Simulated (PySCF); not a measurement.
# Variants of one PySCF input: H2Mg

Base input, run as `OMP_NUM_THREADS=1 python input.py` with PySCF 2.14:

```python
from pyscf import gto, dft
from scipy.optimize import minimize

mol = gto.M(
    atom='Mg 0 0 0; H 0 0 1.7057; H 0 0 -1.7057',
    basis='cc-pvtz-dk',
    charge=0,
    spin=0,
    verbose=4,
)
mf = dft.RKS(mol, xc='m06l')
mf = mf.sfx2c1e()
mf.kernel()
g = mf.nuc_grad_method()
g.grid_response = True
scan = g.as_scanner()
def energy_and_gradient(x):
    e, de = scan(mol.set_geom_(x.reshape(-1, 3), unit='bohr', inplace=False))
    print('step: E =', e, ' geometry (angstrom) =', (x*0.529177210903).round(5).tolist())
    return e, de.ravel()
res = minimize(energy_and_gradient, mol.atom_coords().ravel(), jac=True, method='BFGS', options={'gtol': 3e-4, 'maxiter': 30})
print(res.message)
mol_eq = mol.set_geom_(res.x.reshape(-1, 3), unit='bohr', inplace=False)
print('optimised geometry (angstrom)')
print(mol_eq.tostring('raw'))
print('orbital energies (hartree):', mf.mo_energy[..., max(0, mol.nelec[1]-3):mol.nelec[0]+3].round(4))
```

Base result: E(SCF) = -201.538147 Eh, 9 cycles. The last line lists the levels of the start geometry.

Run time: 23 s on 1 thread of Arm Neoverse N1 (shared host), peak memory 0.29 GiB.

Each row names what differs from the base; energies in brackets are changes from the base.

| change | result | wall time (s) |
| --- | --- | --- |
| SCF type: RKS → UKS | E(SCF) = -201.538147 Eh (+0.0000 eV), 9 cycles | 35 |
| functional: m06l → m062x | E(SCF) = -201.525328 Eh, 7 cycles | 21 |
| charge: 0 → -1; spin (2S): 0 → 1; SCF type: RKS → UKS [another spin of the ion may lie lower] [no diffuse functions for the anion] | E(SCF) = -201.514209 Eh (+0.6514 eV), ⟨S²⟩ = 0.755 | 41 |
| step after the SCF: optimize → frequency; SCF type: RKS → RHF; functional: m06l → none (Hartree–Fock) [not at a minimum] | E(SCF) = -201.043831 Eh, 7 cycles, μ(SCF) = 0.00 D, wavenumbers 456, 456, 1658, 1676 cm⁻¹ | 18 |
| length unit: angstrom → bohr [unsound on purpose] | E(SCF) = -200.824199 Eh (+19.4275 eV), 9 cycles | 41 |
| PCM solvent, dielectric constant: none → 20.5; step after the SCF: optimize → analyze | E(SCF) = -201.560704 Eh (-0.6138 eV), 9 cycles, μ(SCF) = 0.00 D | 8.3 |
| step after the SCF: optimize → mp2; SCF type: RKS → RHF; functional: m06l → none (Hartree–Fock); frozen orbitals: default → 1 | E(SCF) = -201.043831 Eh, 7 cycles, E(MP2) − E(SCF) = -0.07842 Eh, μ(SCF) = 0.00 D | 1.4 |
| PCM solvent, dielectric constant: none → 4.71; step after the SCF: optimize → analyze | E(SCF) = -201.555902 Eh (-0.4831 eV), 9 cycles, μ(SCF) = 0.00 D | 8.3 |
| spin-free X2C: on → off [unsound on purpose] | E(SCF) = -201.173239 Eh, 9 cycles | 21 |
| geometry: coordinates × 1 → coordinates × 1.07 | E(SCF) = -201.532957 Eh (+0.1412 eV), 9 cycles | 35 |

**Question.** Order these changes by how far they move the SCF energy from the base, largest first: (1) PCM solvent, dielectric constant: none → 20.5; step after the SCF: optimize → analyze; (2) PCM solvent, dielectric constant: none → 4.71; step after the SCF: optimize → analyze; (3) SCF type: RKS → UKS; (4) geometry: coordinates × 1 → coordinates × 1.07.

**Answer.** (1) -0.6138 eV, (2) -0.4831 eV, (4) +0.1412 eV, (3) +0.0000 eV.
